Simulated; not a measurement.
# A relaxation, step by step

C2H4ClF, closed shell, PBE0-D4/def2-TZVP. Settings:

```yaml
hamiltonian: {xc: pbe0, dispersion: d4}
relax: {f_tol: 0.005, max_steps: 200}
```

Start, a step off a saddle point along its unstable mode:

| atom | x (Å) | y (Å) | z (Å) |
| --- | --- | --- | --- |
| F1 | -1.3466 | -1.0722 | 0.6606 |
| C2 | -0.0636 | 0.2237 | -0.6689 |
| H3 | -0.2645 | -0.6093 | -1.3901 |
| Cl4 | -1.1827 | 1.4905 | -0.8943 |
| C5 | 0.8206 | 0.1922 | 0.2874 |
| H6 | 1.5803 | -0.6079 | 0.2521 |
| H7 | 0.9614 | 1.0430 | 0.9297 |
| H8 | -0.5052 | -0.6599 | 0.8234 |

```tsv
step	energy less the last (meV)	largest force component (eV/Å)
1	779.3	2.717
2	298.3	1.474
3	126.0	1.576
4	42.6	1.118
5	8.5	0.142
6 (rejected trial)	9.4	0.545
7	4.4	0.078
8	2.7	0.274
9	0.9	0.051
10	0.2	0.015
11	0.1	0.010
12	0.0	0.013
13	0.0	0.004
```

Step 3, positions (Å) and forces (eV/Å):

```json
{"atom": "F1", "x": "-1.480", "y": "-1.302", "z": "0.951", "Fx": "1.304", "Fy": "0.805", "Fz": "-0.027"}
{"atom": "C2", "x": "-0.017", "y": "0.284", "z": "-0.751", "Fx": "0.052", "Fy": "0.111", "Fz": "0.113"}
{"atom": "H3", "x": "-0.176", "y": "-0.526", "z": "-1.449", "Fx": "0.093", "Fy": "-0.034", "Fz": "-0.118"}
{"atom": "Cl4", "x": "-1.136", "y": "1.560", "z": "-0.947", "Fx": "0.015", "Fy": "0.086", "Fz": "-0.044"}
{"atom": "C5", "x": "0.896", "y": "0.251", "z": "0.213", "Fx": "0.183", "Fy": "0.090", "Fz": "-0.190"}
{"atom": "H6", "x": "1.588", "y": "-0.586", "z": "0.260", "Fx": "-0.079", "Fy": "0.063", "Fz": "0.041"}
{"atom": "H7", "x": "1.014", "y": "1.069", "z": "0.916", "Fx": "0.008", "Fy": "-0.056", "Fz": "-0.026"}
{"atom": "H8", "x": "-0.689", "y": "-0.750", "z": "0.808", "Fx": "-1.576", "Fy": "-1.064", "Fz": "0.250"}
```

Step 11, positions (Å) and forces (eV/Å):

| atom | x | y | z | Fx | Fy | Fz |
| --- | --- | --- | --- | --- | --- | --- |
| F1 | -1.404 | -1.483 | 1.310 | -0.004 | 0.002 | 0.007 |
| C2 | 0.026 | 0.361 | -0.846 | 0.008 | -0.005 | -0.005 |
| H3 | -0.060 | -0.390 | -1.622 | 0.004 | 0.000 | 0.006 |
| Cl4 | -1.024 | 1.696 | -1.081 | -0.006 | 0.006 | 0.003 |
| C5 | 0.865 | 0.258 | 0.175 | -0.004 | 0.010 | 0.004 |
| H6 | 1.513 | -0.607 | 0.246 | -0.004 | 0.000 | 0.002 |
| H7 | 0.943 | 1.027 | 0.934 | 0.004 | -0.004 | -0.008 |
| H8 | -0.859 | -0.862 | 0.883 | 0.003 | -0.008 | -0.009 |

Step 12, positions (Å) and forces (eV/Å):

```tsv
atom	x	y	z	Fx	Fy	Fz
F1	-1.407	-1.480	1.318	0.010	0.013	-0.008
C2	0.027	0.362	-0.847	-0.003	-0.007	-0.001
H3	-0.060	-0.389	-1.622	0.005	0.002	0.003
Cl4	-1.023	1.697	-1.081	0.000	0.002	0.002
C5	0.865	0.259	0.175	-0.004	0.007	0.003
H6	1.513	-0.607	0.247	-0.001	0.000	0.000
H7	0.944	1.028	0.934	0.001	-0.005	-0.005
H8	-0.858	-0.872	0.876	-0.010	-0.011	0.007
```

Last step (13):

```xyz
8
angstrom
F -1.4070 -1.4766 1.3196
C 0.0266 0.3619 -0.8465
H -0.0579 -0.3884 -1.6236
Cl -1.0245 1.6961 -1.0798
C 0.8647 0.2586 0.1748
H 1.5131 -0.6067 0.2462
H 0.9425 1.0269 0.9344
H -0.8577 -0.8718 0.8748
```

The run took about 40 s on 2 CPU threads of an Arm Neoverse V1 (shared host).
